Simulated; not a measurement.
Input file:

```yaml
crystal:
  periodic: [false, false, false]
  atoms:
    - {symbol: Al, position_ang: [0.000000, -0.102832, 1.316847]}
    - {symbol: Na, position_ang: [0.000000, 0.055225, -1.654685]}
    - {symbol: H, position_ang: [0.000000, 1.493080, 2.490486]}
basis:
  gaussian: {orbitals: 6-31G}
magnetization: {spin_polarized: false, initial_magnetization: 1}
hamiltonian: {xc: pbe0}
correlation: {method: sc_nevpt2, electrons: valence, active_space: {window: {electrons: 3, orbitals: 3}}}
accuracy: high
scf: {lower_state_search: full}
```

```sh
$ dft run in.yaml --threads 1 --pin off --events-out ev --progress --plain --max-ram 2393MiB
```

One thing in this input was set wrong on purpose, beside settings that are merely unusual. What is the gravest fault, and what does the program do?

Active space on a functional. How the run ends: refused.
```
Error: invalid value for `correlation.active_space`: it starts from restricted Hartree–Fock orbitals; set hamiltonian.xc: hf without magnetization.spin_polarized
```

The calculation behind this (3 atoms in its input) lasted 0.03 s of wall time on one thread of AMD EPYC 7B13. The host was shared, so the time is rough. The program was a development build.
